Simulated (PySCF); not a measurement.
Computed with B3LYP-D3(BJ)/def2-TZVP (PySCF). Isolated molecules, 0 K electronic values unless said otherwise. One relaxed conformer stands for a flexible species; it need not be the lowest. B3LYP has the VWN-RPA correlation part, as in Gaussian. Excitations are Tamm–Dancoff values on a coarser integration grid. The basis has no diffuse functions, so Rydberg states are missing or too high.

Reference species (SMILES): `CN(C)C` (neutral, multiplicity 1).

| Property | Value |
|---|---|
| LUMO | 0.85 eV |
| T1 excitation (TDA) | 5.61 eV |

Changed species: `CCCN` (C–C–C–N torsion -63°, C–C–N–H torsion 62°).

Q: What does the change do to the LUMO and T1 excitation (TDA)?

A: the LUMO drops by 0.16 eV, to 0.69 eV; the T1 excitation (TDA) goes up by 0.21 eV, to 5.82 eV.
